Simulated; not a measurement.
Input file:

```yaml
crystal:
  periodic: [false, false, false]
  atoms:
    - {symbol: Hf, position_ang: [0.000000, 0.000000, 0.000000]}
    - {symbol: Si, position_ang: [0.000000, 0.000000, 2.513200]}
basis:
  gaussian: {orbitals: def2-SVP}
total_charge: 1
magnetization: {spin_polarized: false, initial_magnetization: 1}
correlation: {method: sc_nevpt2, electrons: valence, active_space: {window: {electrons: 3, orbitals: 3}, places: [1, 2]}}
```

```sh
$ dft run in.yaml --threads 1 --pin off --events-out ev --progress --plain --max-ram 2393MiB
```

(1) One thing in this input was set wrong on purpose, beside settings that are merely unusual. What is the gravest fault, and what does the program do?

Results:

(1) Two definitions of the active space. How the run ends: refused.
```
Error: invalid value for `correlation.active_space`: name one of window, places and ras
```

The calculation behind this (2 atoms in its input) lasted 0.03 s of wall time on one thread of Arm Neoverse V2. The host was shared, so the time is rough. The program was a development build.
